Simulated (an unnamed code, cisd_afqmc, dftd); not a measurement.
Reaction: CHO (SMILES [CH]=O, doublet) → CHO+ (parent SMILES [CH]=O, singlet) + e-
Each species at its own B3LYP-D3(BJ)/def2-TZVP minimum (unnamed code).

Property: adiabatic ionisation energy (0 K, harmonic B3LYP-D3(BJ) zero-point energies), in eV. UHF or UKS for unpaired electrons; spin-orbit terms are left out. Cores are frozen in correlated methods. Rows without X2C or -DK are non-relativistic. AFQMC/CISD: phaseless, guided by CISD from CCSD amplitudes; bars are statistical, one sigma. Outlying blocks are dropped, and bars are widened where a walk drifts. Over all cases where full CI ran beside it in this data, AFQMC minus full CI had a median of +0.1 mEh and passed +0.4 mEh in a tenth of the cases. CBS(X,Y): correlation extrapolated as X^-3, Hartree-Fock from the larger set (Q,5: extrapolated as (X+1)exp(-9√X)). A bracket is a step between two methods taken in the basis named. The functionals are non-relativistic, so their misses hold any scalar relativity. Double hybrids freeze cores in their MP2 part. 'core' is core correlation in cc-pwCVTZ, 'X2C' scalar relativity in cc-pVTZ-DK, both at CCSD(T).

```tsv
level	program	adiabatic ionisation energy (eV)	difference against the last row
HF/CBS(cc-pVQZ,cc-pV5Z)	unnamed code	7.78	-0.39
B3LYP-D3(BJ)/def2-TZVPD	unnamed code + dftd3	8.48	0.31
B3LYP-D4/def2-TZVPD	unnamed code + dftd4	8.49	0.32
wB97M-V/def2-TZVPD	unnamed code	8.20	0.03
B2PLYP-D3(BJ)/def2-TZVPD	unnamed code + dftd3	8.22	0.05
B2PLYP-D4/def2-TZVPD	unnamed code + dftd4	8.22	0.05
B2PLYP/def2-TZVPD	unnamed code	8.22	0.05
MP2/cc-pV5Z	unnamed code	7.97	-0.20
MP2/CBS(cc-pVTZ,cc-pVQZ)	unnamed code	7.97	-0.20
CCSD/aug-cc-pVTZ	unnamed code	8.12	-0.05
CCSD(T)/CBS(aug-cc-pVTZ,aug-cc-pVQZ)	unnamed code	8.16	-0.01
CCSDT(Q)/cc-pVDZ	unnamed code	7.78	-0.39
CCSDTQ/cc-pVDZ	unnamed code	7.79	-0.38
CCSD(T)/CBS(cc-pVQZ,cc-pV5Z) + [AFQMC/CISD - CCSD(T)]/cc-pVDZ + core + X2C	unnamed code + cisd_afqmc	8.16 ± 0.02	-0.01
CCSD(T)/CBS(cc-pVQZ,cc-pV5Z) + [AFQMC/CISD - CCSD(T)]/cc-pVTZ + core + X2C	unnamed code + cisd_afqmc	8.18 ± 0.02	0.01
CCSD(T)/CBS(cc-pVQZ,cc-pV5Z) + [CCSDT(Q) - CCSD(T)]/cc-pVTZ + [CCSDTQ - CCSDT(Q)]/cc-pVDZ + core + X2C	unnamed code	8.17	0.00
```
